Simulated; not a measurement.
A geometry relaxed with B3LYP-D3(BJ)/def2-TZVP, charge 1, multiplicity 1 (a closed-shell singlet, which is an excited state; the ground state of this ion is a triplet):

```xyz
2

S      0.6854     0.0000     0.0000
H     -0.6854     0.0000     0.0000
```

Task: Write the SMILES and the bond lengths and angles.

Result: `[SH+]`
Bonded distances (Å): S1–H2 1.371.
